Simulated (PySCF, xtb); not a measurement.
acetic acid (C₂H₄O₂), SMILES C(C)(=O)O. One conformer was computed; it need not be the lowest.

Harmonic wavenumbers (cm⁻¹) from GFN2-xTB run with xtb at its own minimum, in rising order: 27, 399, 528, 565, 658, 898, 984, 1009, 1159, 1245, 1368, 1440, 1441, 1803, 3037, 3043, 3075, 3454.

What does PBE0-D3(BJ)/def2-SVP (PySCF) give at its own minimum? (Estimate from the structure and the level; the computed values follow.)

80, 427, 549, 601, 690, 895, 995, 1056, 1231, 1337, 1427, 1441, 1446, 1906, 3080, 3171, 3221, 3809. Paired by order, the mean absolute difference is 69 cm⁻¹ and the zero-point energies are 37.4 and 39.1 kcal/mol.
